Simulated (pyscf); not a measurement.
Four-centre exchange: H₂P–In [singlet] + water (H₂O) → HO–In [singlet] + PH₃

Gas phase, singlet surface, charge 0. Bonds broken: In1–P2, O5–H6. Bonds formed: In1–O5, P2–H6. Single points on ωB97X-D3(BJ)/def2-SVP structures (PySCF, gas phase). MP2 and CC: frozen core, UHF for open shells. ΔMP2 is the change of the MP2 total energy from the triple- to the quadruple-zeta basis.

Transition state (Å):

```xyz
7

In     0.7175     0.3026     1.4418
P     -1.7593    -0.4300     0.2169
H     -2.2405    -1.7250    -0.0949
H     -2.9647     0.3068     0.1182
O      0.6226     0.5086    -0.7571
H     -0.5913     0.0893    -0.8280
H      1.1963     0.7612    -1.4905
```

One imaginary mode, 1170i cm⁻¹; descent along it reached the two sides named, in the forms told below.

```csv
bond,change,reactant side (Å),saddle,product side
In1–P2,breaks,2.6,2.9,3.2
O5–H6,breaks,0.971,1.286,2.9
In1–O5,forms,2.7,2.211,2.059
P2–H6,forms,2.495,1.651,1.415
```

Electronic energies relative to the separated reactants (eV):

```tsv
level	barrier	reaction energy	reverse barrier
ωB97X-D3(BJ)/def2-TZVP	0.34	-0.15	0.49
PBE/def2-TZVP	0.07	-0.32	0.39
r²SCAN/def2-TZVP	0.08	-0.36	0.44
B3LYP-D3(BJ)/def2-TZVP	0.20	-0.35	0.55
PBE0-D3(BJ)/def2-TZVP	0.20	-0.22	0.42
M06-2X/def2-TZVP	0.23	-0.37	0.60
ωB97M-D3(BJ)/def2-TZVP	0.33	-0.36	0.69
HF/def2-TZVP	0.88	-0.39	1.27
MP2/def2-QZVPP	0.27	-0.31	0.58
CCSD/def2-TZVPP	0.52	-0.29	0.81
CCSD(T)/def2-TZVPP	0.42	-0.28	0.70
CCSD(T)/def2-TZVPP + ΔMP2(QZVPP)	0.37	-0.30	0.67
```

With CCSD(T)/def2-TZVPP + ΔMP2(QZVPP) energies and thermal terms (ideal gas, 1 atm, RRHO with modes under 100 cm⁻¹ raised to 100, one conformer, R ln 2 for chiral ones without a mode under 150 cm⁻¹), in eV:

```csv
T (K),ΔH‡,ΔG‡,ΔH,ΔG
298,0.27,0.68,-0.36,-0.35
600,0.29,1.10,-0.38,-0.33
900,0.32,1.50,-0.37,-0.31
1200,0.36,1.89,-0.37,-0.28
```

On the reactant side the descent ends in a bound adduct (not fully relaxed), 0.42 eV under the separated species and 0.76 eV under the saddle at ωB97X-D3(BJ)/def2-TZVP. On the product side the descent ends in a complex, 0.33 eV under the separated species and 0.82 eV under the saddle at ωB97X-D3(BJ)/def2-TZVP. This is the saddle that the search found; another between the same sides may lie lower. The CCSD(T) − MP2 part came from the unnamed code, without density fitting, on the same reference. The frozen core leaves the outer d or s,p core shells of the metals and heavy elements correlated in the MP2 and CC values, and def2-TZVPP describes them poorly, which can shift differences by a few kcal/mol. Elements past Kr carry the def2 core potentials, without spin-orbit coupling.
